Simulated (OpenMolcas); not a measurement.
# A workflow on C2 (SMILES [C]#[C]), part 2 of 2

OpenMolcas 26.06. Earlier steps stand in the parts before.

**5. A single-point energy at SC-NEVPT2(6,6)/STO-3G (run 4)**

File geom.xyz:

```xyz
2

C      0.000000     0.000000    -0.665740
C      0.000000     0.000000     1.203460
```

File step4.inp:

```
* C2 NEVPT2

&GATEWAY
 BasLib
 $CurrDir
 Coord
 geom.xyz
 Basis
 STO-3G
 Group
 NoSym

&SEWARD

&RASSCF
 FileOrb
 $CurrDir/step2.RasOrb
 Spin
 1
 Nactel
 6 0 0
 Inactive
 3
 Ras2
 6
 OrbListing
 Nothing
 OrbAppear
 Compact

&CASPT2
 SC-NEVPT2
 Frozen
 2
```

The basis set STO-3G is read from a file made from the Basis Set Exchange's data (not shown).

On the command line:

```console
$ export MOLCAS_MEM=1860
$ pymolcas step4.inp > step4.log
```

The program printed (excerpt; [...] marks lines left out):

```text
--- Start Module: gateway ---
[...]
--- Stop Module: gateway /rc=_RC_ALL_IS_WELL_ ---
[...]
      Basis functions           10
[...]
--- Start Module: rasscf ---
[...]
      Number of active orbitals                  6
[...]
      Spin quantum number                      0.0
[...]
      Active orbitals                            6
[...]
      Number of CSFs                           175
[...]
      Number of root(s) required                 1
[...]
      Convergence after  4 iterations
[...]
      printout of CI-coefficients larger than  0.05 for root  1
      energy=     -74.468718
      conf/sym  111111     Coeff  Weight
             1  222000  -0.21838 0.04769
            11  220200   0.12601 0.01588
            13  220020  -0.21838 0.04769
            16  220002   0.12601 0.01588
            31  202020   0.68048 0.46305
            34  202002  -0.30103 0.09062
[...]
      Natural orbitals and occupation numbers for root  1
      sym 1:   1.854256   0.393371   1.419525   0.456662   1.419525   0.456662
      ************************************************************************************************************************
      *                                                    Final results                                                     *
[...]
::    RASSCF root number  1 Total energy:    -74.46871838
[...]
      Total electronic charge=   12.000000
      Total            charge=   -0.000000
[...]
      Dipole Moment (debye):
      Origin of the operator (angstrom)=    0.0000    0.0000    0.2689
                   X= -1.7762E-07               Y= -7.4211E-07               Z=  1.5516E-09           Total=  7.6307E-07
      Quadrupole Moment (debye*angstrom):
[...]
--- Stop Module: rasscf /rc=_RC_ALL_IS_WELL_ ---
--- Start Module: caspt2 ---
[...]
 ###    WARNING: User changed nr of frozen orbitals.                         ###
 ###############################################################################
[...]
      E2 (Variational):          -0.0217963967
[...]
      E2 (Variational):          -0.0215351965
      Total energy:             -74.4902535759
[...]
      Reference weight:           0.98733
[...]
::    SC-NEVPT2 Root  1     Total energy:    -74.49025358
[...]
--- Stop Module: caspt2 /rc=_RC_ALL_IS_WELL_ ---
[...]
```

It took 1.9 s on 1 thread of Arm Neoverse V1, shared host; peak memory 0.37 GiB.

**6. The energy at MRCI(6,6)/STO-3G (run 5)**

geom.xyz is that of step 5.

File step5.input:

```
* C2 MRCI
>>> EXPORT MOLCAS_PRINT=2

&GATEWAY
 BasLib = $CurrDir
 Coord = geom.xyz
 Basis = STO-3G
 Group = NoSym

&SEWARD

&RASSCF
 FileOrb = $CurrDir/step2.RasOrb
 Spin = 1
 Nactel = 6 0 0
 Inactive = 3
 Ras2 = 6
 OrbListing = Nothing
 OrbAppear = Compact

&MOTRA
 LumOrb
 Frozen = 2

&GUGA
 Electrons = 8
 Spin = 1
 Inactive = 1
 Active = 6
 CIAll = 1

&MRCI
 SDCI
```

The basis set STO-3G is read from a file made from the Basis Set Exchange's data (not shown).

On the command line:

```console
$ export MOLCAS_MEM=1860
$ pymolcas step5.input > step5.log
```

The program printed (excerpt; [...] marks lines left out):

```text
--- Start Module: gateway ---
[...]
--- Stop Module: gateway /rc=_RC_ALL_IS_WELL_ ---
[...]
      Basis functions           10
[...]
      Number of active orbitals                  6
[...]
      Spin quantum number                      0.0
[...]
      Active orbitals                            6
[...]
      Number of CSFs                           175
[...]
      Number of root(s) required                 1
[...]
      Convergence after  4 iterations
[...]
      printout of CI-coefficients larger than  0.05 for root  1
      energy=     -74.468718
      conf/sym  111111     Coeff  Weight
             1  222000  -0.21838 0.04769
            11  220200   0.12601 0.01588
            13  220020  -0.21838 0.04769
            16  220002   0.12601 0.01588
            31  202020   0.68048 0.46305
            34  202002  -0.30103 0.09062
[...]
      Natural orbitals and occupation numbers for root  1
      sym 1:   1.854256   0.393371   1.419525   0.456662   1.419525   0.456662
      ************************************************************************************************************************
      *                                                    Final results                                                     *
[...]
::    RASSCF root number  1 Total energy:    -74.46871838
[...]
      Dipole Moment (debye):
      Origin of the operator (angstrom)=    0.0000    0.0000    0.2689
                   X= -1.7762E-07               Y= -7.4211E-07               Z=  1.5516E-09           Total=  7.6307E-07
      Quadrupole Moment (debye*angstrom):
[...]
      *** WARNING: Default frozen orbitals is overwritten by user input.
      *** Default values:   2
[...]
--- Start Module: guga ---
[...]
--- Stop Module: guga /rc=_RC_ALL_IS_WELL_ ---
--- Start Module: mrci ---
[...]
       (But an ACPF correction will be computed)
       USE THE DEFAULT ACPF G-VALUE GFAC=  0.25000000000000000
[...]
                      CI ENERGY:   -74.49975024
[...]
                ACPF CORRECTION:    -0.00134915
[...]
      Total electronic charge=   12.000000
      Total            charge=   -0.000000
[...]
     ACPF CORRECTION:     -0.00134915
[...]
  CI State   1     Total energy:    -74.49975024     QDav:     -0.00182531     QACPF:     -0.00134915
[...]
--- Stop Module: mrci /rc=_RC_ALL_IS_WELL_ ---
[...]
```

Run time: 2.7 s. Hardware: 1 thread of Arm Neoverse V1, shared host; peak memory 0.37 GiB.

**7. Outcome**

What follows sums up all 2 parts.

| quantity | value |
| --- | --- |
| run 1, UHF/STO-3G: total energy | -74.42762 Eh |
| run 1, UHF/STO-3G: dipole moment | 0.00 D |
| run 1, UHF/STO-3G: HOMO energy | -8.18 eV |
| run 1, UHF/STO-3G: LUMO energy | 5.65 eV |
| run 1, UHF/STO-3G: HOMO–LUMO gap | 13.83 eV |
| run 1, UHF/STO-3G: ⟨S²⟩ | 1.918 |
| run 2, CASSCF(6,6)/STO-3G: total energy | -74.46872 Eh |
| run 2, CASSCF(6,6)/STO-3G: dipole moment (CASSCF density) | 0.00 D |
| run 4, SC-NEVPT2(6,6)/STO-3G: total energy | -74.49025 Eh |
| run 4, SC-NEVPT2(6,6)/STO-3G: dipole moment (CASSCF density) | 0.00 D |
| run 5, MRCI(6,6)/STO-3G: total energy | -74.49975 Eh |
| run 5, MRCI(6,6)/STO-3G: dipole moment (CASSCF density) | 0.00 D |
| run 3, CASPT2(6,6)/STO-3G | no result (crashed) |

**Reading.** ⟨S²⟩ (run 1, UHF/STO-3G) is 1.92 where a pure singlet has 0.00: the reference is spin-contaminated. 1 of the 5 runs did not end normally.
